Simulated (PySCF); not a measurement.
Several orderings of computed values.

All species are isolated and taken at one optimised geometry, non-relativistic unless stated. Electronic properties by PySCF.

The conformers computed, where there is a choice (atom-mapped SMILES and torsion angles):
- `[CH3:1][O:2][C@H:3]1[CH2:4][O:5]1`: C1–O2–C3–C4 -147°
- `[CH3:1][CH2:2][NH:3][CH:4]([CH3:5])[CH3:6]`: C1–C2–N3–C4 -176°, C2–N3–C4–C5 168°
- `[CH:1]#[C:2][C:3]1=[CH:4][C@H:5]1[CH:6]([F:7])[F:8]`: C4–C5–C6–F7 151°
- `[CH3:1][CH2:2][CH2:3][CH2:4][NH:5][CH3:6]`: C1–C2–C3–C4 179°, C2–C3–C4–N5 177°, C3–C4–N5–C6 180°
- `[CH3:1][O:2][C:3]([CH3:4])=[O:5]`: C1–O2–C3–C4 179°

The conformers of `CC#C[C@@]1(CC)CCOC=C1F` aren't listed.

(1) Rank by HOMO–LUMO gap, lowest first (B3LYP/def2-SVPD at PBE0-D3(BJ)/def2-SVP geometries).
A. `CC#C[C@@]1(CC)CCOC=C1F`
B. `CO[C@H]1CO1`
C. `c1ccc2c(c1)CC2`
D. `[GeH2]`
E. `Fc1ccc(F)cc1`
F. `C(C)(NCC)C`
G. `C#CC1=C[C@H]1C(F)F`

(2) Rank by dipole moment, highest first (B3LYP/def2-SVPD at PBE0-D3(BJ)/def2-SVP geometries).
A. `CO[C@H]1CO1`
B. `FC1=CC=C(F)C=C1`
C. `[GeH2]`
D. `C#CC1=C[C@H]1C(F)F`
E. `c1ccc2c(c1)CC2`
F. `CCNC(C)C`

(3) Rank by smallest rotational constant, lowest first (PBE0-D3(BJ)/def2-SVP).
A. `C1=CC2C=CC1C=C2`
B. `C#CC#N`
C. `CCNC(C)C`
D. `O=C(OC)C`
E. `C=CC#CC=C1CC1`
F. `CCCCNC`

(4) Rank by lowest singlet excitation, highest first (TDDFT B3LYP/def2-SVPD at PBE0-D3(BJ)/def2-SVP geometries).
A. `C#CC1=C[C@H]1C(F)F`
B. `[GeH2]`
C. `c1ccc2c(c1)CC2`
D. `CO[C@H]1CO1`
E. `CC#C[C@@]1(CC)CCOC=C1F`
F. `CCNC(C)C`

(5) By how much do the two ends of that ranking differ?

(6) Rank by static isotropic polarisability, highest first (B3LYP/def2-SVPD at PBE0-D3(BJ)/def2-SVP geometries).
A. `Fc1ccc(F)cc1`
B. `C(C)[C@@]1(CCOC=C1F)C#CC`
C. `CCNC(C)C`
D. `[H][Ge][H]`

(7) Rank by electronic spatial extent ⟨r²⟩ about the centre of nuclear charge, lowest first (B3LYP/def2-SVPD at PBE0-D3(BJ)/def2-SVP geometries).
A. `C#CC1=C[C@H]1C(F)F`
B. `N(C(C)C)CC`
C. `[GeH2]`
D. `O(C)[C@H]1CO1`
E. `Fc1ccc(F)cc1`

(8) Give the two extremes of that set in Å².

Results:

(1) D (3.43 eV), G (5.40 eV), E (5.89 eV), C (6.12 eV), A (6.24 eV), F (6.64 eV), B (8.44 eV).

(2) D (2.81 D), A (1.28 D), F (0.86 D), E (0.51 D), C (0.25 D), B (0.00 D).

(3) E (0.715 GHz), F (1.142 GHz), C (1.575 GHz), A (2.819 GHz), D (3.105 GHz), B (4.528 GHz).

(4) D (7.51 eV), F (5.70 eV), E (5.55 eV), C (5.21 eV), A (4.66 eV), B (2.43 eV).

(5) By 5.08 eV, between `CO[C@H]1CO1` and `[H][Ge][H]`.

(6) B (121.4 au), C (75.0 au), A (68.2 au), D (37.3 au).

(7) C (62 bohr²), D (413 bohr²), B (847 bohr²), E (910 bohr²), A (1089 bohr²).

(8) `[H][Ge][H]`: 17 Å²; `C#CC1=C[C@H]1C(F)F`: 305 Å².

Wall-clock times: PBE0-D3(BJ)/def2-SVP geometry optimisation (6 runs, 5 to 19 atoms), 8.3 to 68 s each on one thread; TDDFT B3LYP/def2-SVPD (7 runs, 3 to 25 atoms), 1.6 s to 3.2 min each on 1 to 2 threads. They ran on various Arm Neoverse and Intel Xeon processors (where recorded). Each time covers all that its run computed. Some hosts were shared, so the times are rough.
